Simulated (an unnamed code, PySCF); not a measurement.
The scaffold HS-X carries different groups X. Isolated molecules, 0 K electronic values unless said otherwise. One relaxed conformer stands for each flexible species; it need not be the lowest. Strings in code marks are SMILES.

Quantity: vertical ionisation energy (energy after one electron is removed minus that of the parent at the parent's geometry), in eV.

Level 1: frozen-core CCSD(T)/cc-pVTZ // B3LYP-D3(BJ)/def2-TZVP (unnamed code)
Level 2: minus the HOMO energy of B3LYP-D3(BJ)/def2-TZVP (PySCF)
Level 3: minus the HOMO energy of B3LYP/6-31G* // B3LYP-D3(BJ)/def2-TZVP (PySCF)
Level 4: minus the HOMO energy of PBE-D3(BJ)/def2-TZVP // B3LYP-D3(BJ)/def2-TZVP (PySCF)

```tsv
species	level 1	level 2	level 3	level 4
`[C-]#[N+]S`	10.50	7.72	7.50	6.76
`SC1CC1` (H–S–C–C torsion 74°)	9.18	[?]	6.39	5.54
`OB(O)S`	10.05	7.32	[?]	6.30
`[SiH3]S`	[?]	7.24	7.12	[?]
`FCS` (F–C–S–H torsion 76°)	10.14	7.34	7.16	[?]
`OCS` (H–O–C–S torsion 52°, O–C–S–H torsion 65°)	9.72	6.98	6.81	5.92
`BS`	10.91	[?]	[?]	7.32
`[SiH3]OS` (Si–O–S–H torsion 88°)	9.51	6.80	6.64	5.72
`CS`	[?]	6.54	6.42	[?]
`SS` (H–S–S–H torsion 90°)	[?]	7.28	7.28	6.28
`CCS` (C–C–S–H torsion 62°)	9.23	[?]	6.38	5.51
`CC(C)S` (C–C–S–H torsion 64°)	9.10	6.49	6.34	[?]
```

**Question.** Complete the blanks.

**Answer.** 
- `SC1CC1` (H–S–C–C torsion 74°), level 2: 6.55
- `OB(O)S`, level 3: 7.09
- `[SiH3]S`, level 1: 9.90
- `[SiH3]S`, level 4: 6.27
- `FCS` (F–C–S–H torsion 76°), level 4: 6.30
- `BS`, level 2: 8.19
- `BS`, level 3: 8.07
- `CS`, level 1: 9.38
- `CS`, level 4: 5.51
- `SS` (H–S–S–H torsion 90°), level 1: 9.98
- `CCS` (C–C–S–H torsion 62°), level 2: 6.52
- `CC(C)S` (C–C–S–H torsion 64°), level 4: 5.48
